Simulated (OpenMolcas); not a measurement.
**singlet CH+, step by step**

Aim: a single-point energy (UHF/6-31G**), then the energy (CASSCF(2,2)/6-31G**), then a single-point energy (CASPT2(2,2)/6-31G**), then a single-point energy (NEVPT2(2,2)/6-31G**), then the energy (MRCI(2,2)/6-31G**) of singlet CH+. 

The calculation is run with OpenMolcas 26.06.

### Step 1. The structure to begin with

The species is CH+ (2 atoms), typed as a singlet with charge +1. SMILES of the parent species: `[CH]`. Geometry: relaxed at PBE0-D4/def2-TZVP. That shape belongs to the parent species and isn't relaxed for this state.

Bond lengths: C1–H2 1.122 Å.

### Step 2. A single-point energy at UHF/6-31G(d,p) (spherical functions) (run 1)

File coord.xyz:

```xyz
2

C      0.000000     0.000000    -0.004060
H      0.000000     0.000000     1.118400
```

File step1.input:

```
* CH Hartree-Fock

&GATEWAY
 BasLib = $CurrDir
 Coord = coord.xyz
 Basis = 6-31Gss
 Group = NoSym

&SEWARD

&SCF
 UHF
 Charge = 1
 Scramble = 0.25
 PrOrbitals = 1 1
```

The basis set 6-31G** is read from a file made from the Basis Set Exchange's data (not shown).

Launch:

```console
$ export MOLCAS_MEM=1860
$ pymolcas step1.input > step1.log
```

What it wrote:

```text
--- Start Module: gateway ---

                                              &GATEWAY

                       available to each process: 1.9 GB of memory, 1 thread

 Basis Set     1 Label: C.6-31GSS
 Basis set is read from library:.
 basistype.tbl is not found

 Basis Set     2 Label: H.6-31GSS
 Basis set is read from library:.
 basistype.tbl is not found

++    Symmetry information:
      ---------------------

                    Character Table for C1

[... 137 lines left out ...]
++ Convergence information
[... 26 lines left out ...]
       Convergence after  16 Iterations
[... 4 lines left out ...]
 *                                                       Final Results                                                       *
[... 84 lines left out ...]
      Dipole Moment (debye):
[... 13 lines left out ...]
--- Stop Module: scf /rc=_RC_ALL_IS_WELL_ ---

.##################.
.# Happy landing! #.
.##################.

    Timing: Wall=1.60 User=1.22 System=0.37
```

Wall time 1.8 s (1 thread of Arm Neoverse V1, shared host); peak memory 0.37 GiB.

### Step 3. A single-point energy at CASSCF(2,2)/6-31G(d,p) (spherical functions) (run 2)

coord.xyz is that of step 2.

File step2.inp:

```
&GATEWAY
BASLIB
$CurrDir
COORD
coord.xyz
BASIS
6-31Gss
GROUP
NoSym
&SEWARD
&RASSCF
FILEORB
$CurrDir/step1.UnaOrb
SPIN
1
NACTEL
2 0 0
INACTIVE
2
RAS2
2
ORBLISTING
Nothing
ORBAPPEAR
Compact
```

The basis set 6-31G** is read from a file made from the Basis Set Exchange's data (not shown).

Launch:

```console
$ export MOLCAS_MEM=1860
$ pymolcas step2.inp > step2.log
```

What it wrote:

```text
--- Start Module: gateway ---

                                              &GATEWAY

                       available to each process: 1.9 GB of memory, 1 thread

 Basis Set     1 Label: C.6-31GSS
 Basis set is read from library:.
 basistype.tbl is not found

 Basis Set     2 Label: H.6-31GSS
 Basis set is read from library:.
 basistype.tbl is not found

++    Symmetry information:
      ---------------------

                    Character Table for C1

[... 173 lines left out ...]
      Convergence after 13 iterations
[... 12 lines left out ...]
      conf/sym  11     Coeff  Weight
[... 14 lines left out ...]
      RASSCF energy for state  1                    -37.92239749
[... 42 lines left out ...]
      Dipole Moment (debye):
[... 13 lines left out ...]
      Average orbitals are written to the RASORB file
      Natural orbitals for root   1 are written to the RASORB.1 file
      Spin density orbitals for root   1 are written to the SPDORB.1 file

--- Stop Module: rasscf /rc=_RC_ALL_IS_WELL_ ---

.##################.
.# Happy landing! #.
.##################.

    Timing: Wall=1.51 User=1.13 System=0.37
```

It took 1.8 s on 1 thread of Arm Neoverse V1, shared host; peak memory 0.37 GiB.

### Step 4. The energy at CASPT2(2,2)/6-31G(d,p) (spherical functions) (run 3)

coord.xyz is that of step 3.

File step3.inp:

```
>>> EXPORT MOLCAS_PRINT=2
&GATEWAY
BasLib=$CurrDir
Coord=coord.xyz
Basis=6-31Gss
Group=NoSym
&SEWARD
&RASSCF
FileOrb=$CurrDir/step2.RasOrb
Spin=1
Nactel=2 0 0
Inactive=2
Ras2=2
OrbListing=Nothing
OrbAppear=Compact
&CASPT2
Imaginary=0.1
Frozen=1
```

The basis set 6-31G** is read from a file made from the Basis Set Exchange's data (not shown).

Launch:

```console
$ export MOLCAS_MEM=1860
$ pymolcas step3.inp > step3.log
```

What it wrote:

```text
--- Start Module: gateway ---

                                              &GATEWAY

                       available to each process: 1.9 GB of memory, 1 thread

 Basis Set     1 Label: C.6-31GSS
 Basis set is read from library:.
 basistype.tbl is not found

 Basis Set     2 Label: H.6-31GSS
 Basis set is read from library:.
 basistype.tbl is not found

++    Symmetry information:
      ---------------------

                    Character Table for C1

[... 180 lines left out ...]
      Note: transformation to natural orbitals
[... 12 lines left out ...]
      *                                                    Final results                                                     *
[... 20 lines left out ...]
      Von Neumann Entropy (Root   1) =  0.24071
[... 97 lines left out ...]
      Imaginary shift                            0.10
[... 52 lines left out ...]
      Reference weight:           0.98138
[... 17 lines left out ...]
   (Skipping property calculation,
    use PROP keyword to activate)
--

  Total CASPT2 energies:
::    CASPT2 Root  1     Total energy:    -37.97662833

  A NEW JOBIPH FILE NAMED 'JOBMIX' IS PREPARED.
********************************************************************************
--- Stop Module: caspt2 /rc=_RC_ALL_IS_WELL_ ---

.##################.
.# Happy landing! #.
.##################.

    Timing: Wall=1.44 User=1.04 System=0.39
```

Run time: 1.7 s. Hardware: 1 thread of Arm Neoverse V1, shared host; peak memory 0.37 GiB.

### Step 5. The energy at NEVPT2(2,2)/6-31G(d,p) (spherical functions) (run 4)

coord.xyz is that of step 4.

File step4.inp:

```
>>> EXPORT MOLCAS_PRINT=2

&gateway
 baslib = $CurrDir
 coord = coord.xyz
 basis = 6-31Gss
 group = NoSym

&seward

&rasscf
 fileorb = $CurrDir/step2.RasOrb
 spin = 1
 nactel = 2 0 0
 inactive = 2
 ras2 = 2
 orblisting = Nothing
 orbappear = Compact

&caspt2
 sc-nevpt2
 frozen = 1
```

The basis set 6-31G** is read from a file made from the Basis Set Exchange's data (not shown).

Launch:

```console
$ export MOLCAS_MEM=1860
$ pymolcas step4.inp > step4.log
```

What it wrote:

```text
--- Start Module: gateway ---

                                              &GATEWAY

                       available to each process: 1.9 GB of memory, 1 thread

 Basis Set     1 Label: C.6-31GSS
 Basis set is read from library:.
 basistype.tbl is not found

 Basis Set     2 Label: H.6-31GSS
 Basis set is read from library:.
 basistype.tbl is not found

++    Symmetry information:
      ---------------------

                    Character Table for C1

[... 180 lines left out ...]
      Note: transformation to natural orbitals
[... 15 lines left out ...]
++    Final optimization conditions:
[... 61 lines left out ...]
      Natural orbitals for root   1 are written to the RASORB.1 file
[... 93 lines left out ...]
      Reference energy:         -37.9223974925
[... 18 lines left out ...]
      Reference weight:           0.98433
[... 1 line left out ...]
      Contributions to the SC-NEVPT2 correlation energy
      Active & Virtual only:         -0.0121515586
      One Inactive Excited:          -0.0126767725
      Two Inactive Excited:          -0.0254170876

   (Skip denominator check etc. with SC-NEVPT2 wavefunction)

   (Skipping property calculation,
    use PROP keyword to activate)
--

  Total SC-NEVPT2 energies:
::    SC-NEVPT2 Root  1     Total energy:    -37.97264291

  A NEW JOBIPH FILE NAMED 'JOBMIX' IS PREPARED.
********************************************************************************
--- Stop Module: caspt2 /rc=_RC_ALL_IS_WELL_ ---

.##################.
.# Happy landing! #.
.##################.

    Timing: Wall=1.42 User=1.04 System=0.36
```

Wall time 1.6 s (1 thread of Arm Neoverse V1, shared host); peak memory 0.37 GiB.

### Step 6. A single-point energy at MRCI(2,2)/6-31G(d,p) (spherical functions) (run 5)

coord.xyz is that of step 5.

File step5.inp:

```
* CH MRCI
>>> EXPORT MOLCAS_PRINT=2
&gateway
baslib=$CurrDir
coord=coord.xyz
basis=6-31Gss
group=NoSym
&seward
&rasscf
fileorb=$CurrDir/step2.RasOrb
spin=1
nactel=2 0 0
inactive=2
ras2=2
orblisting=Nothing
orbappear=Compact
&motra
lumorb
frozen=1
&guga
electrons=4
spin=1
inactive=1
active=2
ciall=1
&mrci
sdci
```

The basis set 6-31G** is read from a file made from the Basis Set Exchange's data (not shown).

Launch:

```console
$ export MOLCAS_MEM=1860
$ pymolcas step5.inp > step5.log
```

What it wrote:

```text
--- Start Module: gateway ---

                                              &GATEWAY

                       available to each process: 1.9 GB of memory, 1 thread

 Basis Set     1 Label: C.6-31GSS
 Basis set is read from library:.
 basistype.tbl is not found

 Basis Set     2 Label: H.6-31GSS
 Basis set is read from library:.
 basistype.tbl is not found

++    Symmetry information:
      ---------------------

                    Character Table for C1

[... 185 lines left out ...]
      conf/sym  11     Coeff  Weight
[... 28 lines left out ...]
      Von Neumann Entropy (Root   1) =  0.24071
[... 198 lines left out ...]
      ENERGY CONVERGENCE THRESHOLD  1.00E-08
[... 85 lines left out ...]
          CI CORRELATION ENERGY:    -0.07421637
[... 76 lines left out ...]
  CI State   1     Total energy:    -37.99661386     QDav:     -0.00356413     QACPF:     -0.00174028
[... 151 lines left out ...]
    PROPERTY :ONEHAM 0   COMPONENT:   1
     GAUGE ORIGIN:      0.00000000      0.00000000      0.00000000
             ROOT:       1
       ELECTRONIC:    -53.48175255
          NUCLEAR:      2.82866495
            TOTAL:    -50.65308760

    PROPERTY :FCKINT     COMPONENT:   1
     GAUGE ORIGIN:      0.00000000      0.00000000      0.00000000
             ROOT:       1
       ELECTRONIC:    -24.25797629
          NUCLEAR:      0.00000000
            TOTAL:    -24.25797629

--- Stop Module: mrci /rc=_RC_ALL_IS_WELL_ ---

.##################.
.# Happy landing! #.
.##################.

    Timing: Wall=1.50 User=1.06 System=0.43
```

Run time: 1.8 s. Hardware: 1 thread of Arm Neoverse V1, shared host; peak memory 0.37 GiB.

### Step 7. Outcome

```
                                quantity         value
        run 1, UHF/6-31G**: total energy  -37.90692 Eh
         run 1, UHF/6-31G**: HOMO energy     -24.53 eV
         run 1, UHF/6-31G**: LUMO energy      -8.71 eV
       run 1, UHF/6-31G**: HOMO–LUMO gap      15.83 eV
                run 1, UHF/6-31G**: ⟨S²⟩         0.515
run 2, CASSCF(2,2)/6-31G**: total energy  -37.92240 Eh
run 3, CASPT2(2,2)/6-31G**: total energy  -37.97663 Eh
run 4, NEVPT2(2,2)/6-31G**: total energy  -37.97264 Eh
  run 5, MRCI(2,2)/6-31G**: total energy  -37.99661 Eh
```

⟨S²⟩ (run 1, UHF/6-31G**) is 0.52 where a pure singlet has 0.00: the reference is spin-contaminated.
